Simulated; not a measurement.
Molecular dynamics of C$_{3}$H$_{5}$, charge +1

input.yaml

```yaml
crystal:
  periodic: [false, false, false]
  atoms:
    - { symbol: C, position_ang: [-0.438788, 0.941371, -0.650635] }
    - { symbol: C, position_ang: [0.302808, 0.285105, 0.351011] }
    - { symbol: C, position_ang: [0.248599, -1.120114, 0.430809] }
    - { symbol: H, position_ang: [-1.064039, 0.371537, -1.375443] }
    - { symbol: H, position_ang: [-0.420799, 2.051364, -0.74697] }
    - { symbol: H, position_ang: [0.917982, 0.86357, 1.062655] }
    - { symbol: H, position_ang: [-0.367665, -1.71716, -0.27965] }
    - { symbol: H, position_ang: [0.821912, -1.675664, 1.208222] }
total_charge: 1
magnetization:
  spin_polarized: true
basis:
  gaussian: { orbitals: STO-3G }
hamiltonian:
  xc: r2scan
  dispersion: d4
md:
  timestep: 0.25
  n_steps: 250
  ensemble: nvt_langevin
  temperature: 50.0
  initial_velocities: maxwell_boltzmann
  seed: 567712
  friction: 0.05
```

Command:

```bash
$ dft run input.yaml --threads 1 --pin off --max-ram 2048MiB --backend cpu --events-out ev --progress --plain --runs-dir out
```

It starts from a relaxed structure.

Output, in part (one step line in 5, the closing report, with atoms numbered from 0):

```
md step     0: t =     0.00 fs  T =    43.8 K  F+E_penalty+E_count = -3143.04825339 eV  E_kin = 0.045241 eV  (34 SCF iters)
md step     5: t =     1.25 fs  T =    42.9 K  F+E_penalty+E_count = -3143.04334531 eV  E_kin = 0.044383 eV  (26 SCF iters)
md step    10: t =     2.50 fs  T =    32.1 K  F+E_penalty+E_count = -3143.03644312 eV  E_kin = 0.033210 eV  (26 SCF iters)
md step    15: t =     3.75 fs  T =    43.0 K  F+E_penalty+E_count = -3143.03584512 eV  E_kin = 0.044454 eV  (27 SCF iters)
md step    20: t =     5.00 fs  T =    41.2 K  F+E_penalty+E_count = -3143.03552498 eV  E_kin = 0.042613 eV  (27 SCF iters)
md step    25: t =     6.25 fs  T =    32.3 K  F+E_penalty+E_count = -3143.02948578 eV  E_kin = 0.033371 eV  (35 SCF iters)
md step    30: t =     7.50 fs  T =    32.2 K  F+E_penalty+E_count = -3143.01966457 eV  E_kin = 0.033284 eV  (27 SCF iters)
md step    35: t =     8.75 fs  T =    33.4 K  F+E_penalty+E_count = -3143.01539604 eV  E_kin = 0.034499 eV  (27 SCF iters)
md step    40: t =    10.00 fs  T =    34.8 K  F+E_penalty+E_count = -3143.01505430 eV  E_kin = 0.035935 eV  (27 SCF iters)
md step    45: t =    11.25 fs  T =    36.4 K  F+E_penalty+E_count = -3143.00868345 eV  E_kin = 0.037634 eV  (27 SCF iters)
md step    50: t =    12.50 fs  T =    23.4 K  F+E_penalty+E_count = -3143.00136766 eV  E_kin = 0.024241 eV  (24 SCF iters)
md step    55: t =    13.75 fs  T =    30.6 K  F+E_penalty+E_count = -3143.00627973 eV  E_kin = 0.031614 eV  (24 SCF iters)
md step    60: t =    15.00 fs  T =    35.8 K  F+E_penalty+E_count = -3143.01514141 eV  E_kin = 0.037009 eV  (25 SCF iters)
md step    65: t =    16.25 fs  T =    38.1 K  F+E_penalty+E_count = -3143.01817386 eV  E_kin = 0.039361 eV  (27 SCF iters)
md step    70: t =    17.50 fs  T =    40.3 K  F+E_penalty+E_count = -3143.02398557 eV  E_kin = 0.041665 eV  (27 SCF iters)
md step    75: t =    18.75 fs  T =    55.0 K  F+E_penalty+E_count = -3143.02797748 eV  E_kin = 0.056823 eV  (26 SCF iters)
md step    80: t =    20.00 fs  T =    39.9 K  F+E_penalty+E_count = -3143.02543433 eV  E_kin = 0.041219 eV  (36 SCF iters)
md step    85: t =    21.25 fs  T =    39.2 K  F+E_penalty+E_count = -3143.02550155 eV  E_kin = 0.040557 eV  (27 SCF iters)
md step    90: t =    22.50 fs  T =    48.0 K  F+E_penalty+E_count = -3143.02496525 eV  E_kin = 0.049633 eV  (26 SCF iters)
md step    95: t =    23.75 fs  T =    39.1 K  F+E_penalty+E_count = -3143.01865287 eV  E_kin = 0.040393 eV  (26 SCF iters)
md step   100: t =    25.00 fs  T =    41.4 K  F+E_penalty+E_count = -3143.01602757 eV  E_kin = 0.042811 eV  (33 SCF iters)
md step   105: t =    26.25 fs  T =    40.8 K  F+E_penalty+E_count = -3143.01892023 eV  E_kin = 0.042161 eV  (27 SCF iters)
md step   110: t =    27.50 fs  T =    28.1 K  F+E_penalty+E_count = -3143.02203832 eV  E_kin = 0.029054 eV  (27 SCF iters)
md step   115: t =    28.75 fs  T =    29.3 K  F+E_penalty+E_count = -3143.02243674 eV  E_kin = 0.030267 eV  (26 SCF iters)
md step   120: t =    30.00 fs  T =    32.8 K  F+E_penalty+E_count = -3143.02184428 eV  E_kin = 0.033880 eV  (27 SCF iters)
md step   125: t =    31.25 fs  T =    39.7 K  F+E_penalty+E_count = -3143.02247779 eV  E_kin = 0.041072 eV  (27 SCF iters)
md step   130: t =    32.50 fs  T =    39.3 K  F+E_penalty+E_count = -3143.01812281 eV  E_kin = 0.040657 eV  (35 SCF iters)
md step   135: t =    33.75 fs  T =    24.6 K  F+E_penalty+E_count = -3143.00925044 eV  E_kin = 0.025447 eV  (25 SCF iters)
md step   140: t =    35.00 fs  T =    29.5 K  F+E_penalty+E_count = -3143.00977042 eV  E_kin = 0.030459 eV  (25 SCF iters)
md step   145: t =    36.25 fs  T =    29.4 K  F+E_penalty+E_count = -3143.01280692 eV  E_kin = 0.030424 eV  (27 SCF iters)
md step   150: t =    37.50 fs  T =    23.6 K  F+E_penalty+E_count = -3143.01066469 eV  E_kin = 0.024379 eV  (26 SCF iters)
md step   155: t =    38.75 fs  T =    29.4 K  F+E_penalty+E_count = -3143.01257546 eV  E_kin = 0.030447 eV  (25 SCF iters)
md step   160: t =    40.00 fs  T =    34.5 K  F+E_penalty+E_count = -3143.01837899 eV  E_kin = 0.035695 eV  (35 SCF iters)
md step   165: t =    41.25 fs  T =    44.5 K  F+E_penalty+E_count = -3143.02708496 eV  E_kin = 0.046013 eV  (27 SCF iters)
md step   170: t =    42.50 fs  T =    42.5 K  F+E_penalty+E_count = -3143.02614855 eV  E_kin = 0.043940 eV  (27 SCF iters)
md step   175: t =    43.75 fs  T =    37.4 K  F+E_penalty+E_count = -3143.01738190 eV  E_kin = 0.038698 eV  (27 SCF iters)
md step   180: t =    45.00 fs  T =    45.2 K  F+E_penalty+E_count = -3143.02107360 eV  E_kin = 0.046768 eV  (27 SCF iters)
md step   185: t =    46.25 fs  T =    63.1 K  F+E_penalty+E_count = -3143.02812110 eV  E_kin = 0.065220 eV  (26 SCF iters)
md step   190: t =    47.50 fs  T =    57.7 K  F+E_penalty+E_count = -3143.02600927 eV  E_kin = 0.059661 eV  (27 SCF iters)
md step   195: t =    48.75 fs  T =    49.8 K  F+E_penalty+E_count = -3143.02376182 eV  E_kin = 0.051493 eV  (27 SCF iters)
md step   200: t =    50.00 fs  T =    45.5 K  F+E_penalty+E_count = -3143.02468820 eV  E_kin = 0.047061 eV  (27 SCF iters)
md step   205: t =    51.25 fs  T =    45.8 K  F+E_penalty+E_count = -3143.02420124 eV  E_kin = 0.047330 eV  (28 SCF iters)
md step   210: t =    52.50 fs  T =    46.2 K  F+E_penalty+E_count = -3143.02050179 eV  E_kin = 0.047745 eV  (27 SCF iters)
md step   215: t =    53.75 fs  T =    46.1 K  F+E_penalty+E_count = -3143.01433338 eV  E_kin = 0.047641 eV  (27 SCF iters)
md step   220: t =    55.00 fs  T =    41.7 K  F+E_penalty+E_count = -3143.01255304 eV  E_kin = 0.043166 eV  (28 SCF iters)
md step   225: t =    56.25 fs  T =    46.7 K  F+E_penalty+E_count = -3143.01841978 eV  E_kin = 0.048257 eV  (28 SCF iters)
md step   230: t =    57.50 fs  T =    45.6 K  F+E_penalty+E_count = -3143.02391866 eV  E_kin = 0.047194 eV  (26 SCF iters)
md step   235: t =    58.75 fs  T =    44.6 K  F+E_penalty+E_count = -3143.02559626 eV  E_kin = 0.046072 eV  (26 SCF iters)
md step   240: t =    60.00 fs  T =    37.4 K  F+E_penalty+E_count = -3143.02635149 eV  E_kin = 0.038701 eV  (27 SCF iters)
md step   245: t =    61.25 fs  T =    40.1 K  F+E_penalty+E_count = -3143.02923581 eV  E_kin = 0.041495 eV  (27 SCF iters)
md step   250: t =    62.50 fs  T =    39.8 K  F+E_penalty+E_count = -3143.02367097 eV  E_kin = 0.041108 eV  (35 SCF iters)
Total energy: -3143.02367671 eV, -115.5039897011 hartree
Atom 0 at    -0.435019     0.910107    -0.594245 Å, force     0.352062     0.073319     0.241686 eV/Å
Atom 1 at     0.301113     0.181771     0.363381 Å, force     0.094720     0.479440    -0.245019 eV/Å
Atom 2 at     0.212720    -1.208217     0.425017 Å, force    -0.448339    -0.867116     0.300580 eV/Å
Atom 3 at    -1.104299     0.392732    -1.308167 Å, force    -0.220206    -0.064016    -0.222577 eV/Å
Atom 4 at    -0.340350     2.022807    -0.653040 Å, force    -0.113836    -0.145124    -0.020247 eV/Å
Atom 5 at     0.971505     0.697078     1.054556 Å, force     0.240807     0.371989     0.314071 eV/Å
Atom 6 at    -0.461909    -1.775114    -0.256593 Å, force     0.079132    -0.031803    -0.068903 eV/Å
Atom 7 at     0.750858    -1.797035     1.213441 Å, force     0.015659     0.183313    -0.299592 eV/Å
Dipole moment:    -0.080456    -0.052639    -0.085300 e Å
```

The run went to its last step. The mean temperature of the second half is 19 % below the set value. A run of 0.062 ps of so small a system gives no equilibrium averages. Limits of this set-up: minimal basis, the dipole of an ion depends on the origin.

The same pairs are bonded in the first frame and the last. Pairs count as bonded within 1.25 times the sum of covalent radii (0.12 Å more for H–H).

Last frame:

```xyz
8
Properties=species:S:1:pos:R:3
C -0.435 0.910 -0.594
C 0.301 0.182 0.363
C 0.213 -1.208 0.425
H -1.104 0.393 -1.308
H -0.340 2.023 -0.653
H 0.972 0.697 1.055
H -0.462 -1.775 -0.257
H 0.751 -1.797 1.213
```

The run took 8.4 min on 1 thread of Arm Neoverse V1, with other jobs on the host, peak memory 0.13 GiB.
